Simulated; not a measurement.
A nudged elastic band was laid between two geometries of CH₄AlN (7 atoms, charge 0, multiplicity 1).

Computed with RKS PBE-D4/def2-SVP.

- movable images: 7
- climbing image: yes
- spring: 5.0 eV/Å²
- optimiser: quadratic models (default)
- start path: through a guess of the saddle point
- force threshold: 0.05 eV/Å
- iteration limit: 60
- end points: relaxed

Initial state:

```xyz
7
Properties=species:S:1:pos:R:3
C -0.593 -0.018 -0.617
N -0.124 0.515 0.712
Al 1.111 -0.586 0.150
H -1.503 -0.659 -0.597
H -0.661 0.719 -1.447
H -0.684 1.184 1.242
H 2.517 -1.223 0.511
```

Final state:

```xyz
7
Properties=species:S:1:pos:R:3
C -0.048 0.373 -0.919
N -0.623 0.082 0.451
Al 1.266 -0.507 -0.094
H -1.452 -0.536 0.475
H -0.640 0.918 -1.668
H -0.841 0.904 1.039
H 2.399 -1.303 0.670
```

Task: What changes between the two ends?

Result: Bonds broken: C1–H4. Bonds formed: N2–H4.

Task: Give the energies along the band, and the barrier.

Result: The run converged. The highest image is number 4 of 0 to 8, 2.71 eV above the first end and 1.55 eV above the last; the last end lies 1.17 eV above the first. A vibrational analysis at the climbing image gives one clearly imaginary mode, 1270i cm⁻¹: a first-order saddle point. The orbitals stay closed-shell, which can raise the energy where a bond breaks towards radicals; this wasn't checked here.

```csv
image,path coordinate (Å),energy (eV),C1–H4 (Å),N2–H4 (Å)
0,0.00,0.00,1.11,2.23
1,0.32,0.26,1.09,2.06
2,0.64,1.22,1.08,1.83
3,0.96,2.21,1.14,1.56
4,1.29,2.71,1.35,1.21
5,1.61,2.46,1.72,1.05
6,1.93,1.95,1.94,1.01
7,2.26,1.33,2.10,1.02
8,2.58,1.17,2.18,1.03
```

Task: What is the geometry of the highest image?

Result: 
```xyz
7
Properties=species:S:1:pos:R:3:forces:R:3
C -0.455 -0.145 -1.105 0.01 0.01 0.02
N -0.525 0.061 0.895 0.00 0.02 0.03
Al 0.991 -0.590 0.025 0.01 0.00 -0.02
H -1.257 -0.257 -0.020 -0.03 0.00 -0.01
H -0.484 0.871 -1.567 0.01 -0.01 -0.02
H -0.620 1.051 1.179 0.00 -0.02 -0.01
H 2.411 -1.059 0.547 0.01 0.00 0.00
```

Task: What are the harmonic wavenumbers there?

Result: 1270i, 342, 382, 480, 565, 579, 687, 732, 771, 1013, 1258, 1941, 2043, 3004, 3393 cm⁻¹.

Run time: 62 s on 1 thread of Intel(R) Xeon(R) 6975P-C (Granite Rapids), with other jobs on the host, peak memory 0.14 GiB.
